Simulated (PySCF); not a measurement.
Gas-phase reaction: ethylsilane + SiH2 + C4H8 (1-butene) = 2 (CH3)3Si

Energies from PySCF, thermal terms from the rigid-rotor harmonic-oscillator model, ideal gas at 1 bar. † marks an energy on the PBE0/def2-TZVP geometry and frequencies; other levels use their own. MP2 freezes the core. Open shells (unrestricted): (CH3)3Si (multiplicity 2); the rest are closed-shell singlets. (CH3)3Si: computed as isolated molecules; such fragments, hydroxides, amides, oligomers or adducts are transient or little studied in the gas. MP2 isn't extrapolated to the basis-set limit.

LDA/def2-TZVP† gives ΔH°(298 K) = -220 kJ.

Task: What do PBE0/def2-TZVP, ωB97X-V/def2-TZVP†, MP2/def2-TZVPP† give?

Result: PBE0/def2-TZVP: -219 kJ; ωB97X-V/def2-TZVP†: -185 kJ; MP2/def2-TZVPP†: -206 kJ. For scale, ΔH°(298 K) is -220 kJ at this level, -171 kJ at ωB97M-V/def2-TZVP†, and runs from -244 to 133 kJ over the 19 levels computed.
